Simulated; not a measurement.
The input, for the program:

```yaml
crystal:
  periodic: [false, false, false]
  atoms:
    - {symbol: H, position_ang: [0.000000, 0.000000, -0.936667]}
    - {symbol: H, position_ang: [0.000000, 0.000000, -0.092667]}
    - {symbol: O, position_ang: [0.000000, 0.000000, 1.029333]}
basis:
  gaussian: {orbitals: "6-31G*"}
magnetization: {spin_polarized: false, initial_magnetization: 2}
correlation: {active_space: {window: {electrons: 4, orbitals: 4}, states: [{multiplicity: 3, irrep: E1u, weights: [1]}]}}
scf: {lower_state_search: off}
```

```sh
$ dft run in.yaml --threads 1 --pin off --events-out ev --progress --plain --max-ram 2393MiB
```

(1) How does this run end?

Answers

(1) Stopped by an error. The input was made wrong on purpose (irrep not in the group), so the run isn't a sound calculation of what was asked.
```
these checks for a lower state are left out or cut short: stability, starts, cluster_reference, orbital_swaps, neighbouring_geometries, increment
284 factors; integrals over basis functions are off by at most 1.1e-7 eV
mean field evaluation 1: about -2063.0244 eV, gradient 1.0e1 eV
mean field evaluation 2: about -2063.0248 eV, gradient 1.0e1 eV
mean field evaluation 4: about -2063.4733 eV, gradient 1.6e0 eV
mean field evaluation 8: about -2063.4925 eV, gradient 2.4e-1 eV
mean field -2063.49482889 eV, -75.8320362745 hartree, gradient 7.3e-6 eV, S^2 2.000000; 0 other end points of the search recorded, 0 dependent functions left out
reference -2063.49482889 eV, -75.8320362745 hartree; 6, 4 occupied and 13, 15 virtual orbitals, 284 factors
Error: the irrep E1u is not accepted for these orbitals, which take A1, B1, B2, A2, or 1 to 4
```

The run behind this (3 atoms in its input) lasted 0.09 s of wall time on one thread of Arm Neoverse N1. The host was shared, and the program was a development build.
